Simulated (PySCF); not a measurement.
Isomers of C4H7NO. Theory: PBE0-D3(BJ)/def2-SVP geometry optimisation, gas phase (PySCF). One conformer each; no zero-point energy, no entropy. No frequencies were run at this level. Point groups hold within 0.08 Å.

Question: Order them by energy at this level, lowest first, and give relative energies in kcal/mol.
A. `[H]/[N:4]=[CH:3]\[C:2](=[CH2:1])[O:5][CH3:6]` with C1–C2–C3–N4 179°, C1–C2–O5–C6 0°
B. 2-methyl-2-oxazoline, `CC1=NCCO1`
C. `[CH2:1]=[N:2][C:3](=[O:4])[CH2:5][CH3:6]` with C1–N2–C3–O4 55°, N2–C3–C5–C6 178°

Answer: B (0.0), C (9.3), A (29.8).

As drawn, the highest has an N–H bond and a C=C bond outside aromatic rings, which the lowest lacks.

```csv
SMILES,E (Eh),E rel (kcal/mol),dipole (D),point group,"A, B, C (MHz)"
CC1=NCCO1,-286.07388,0.0,1.32,–,"7823, 3460, 2513"
C=NC(=O)CC,-286.05903,9.3,2.36,C1,"8813, 2286, 1950"
[H]/N=C\C(=C)OC,-286.02643,29.8,3.52,Cs,"6316, 2876, 2001"
```

Question: As an exercise, what shares would exp(−E/RT) give at 2000 K from these electronic energies alone (no entropy, no degeneracies)?

Answer: RT = 3.974 kcal/mol: CC1=NCCO1 91.2 %, C=NC(=O)CC 8.8 %, [H]/N=C\C(=C)OC 0.1 %.

Run times: 3 timed runs behind this (PBE0-D3(BJ)/def2-SVP geometry optimisation; inputs of 13 atoms) took 34 to 64 s of wall time each, on one thread of AMD EPYC 7B13 (where recorded). Some hosts were shared with other jobs.
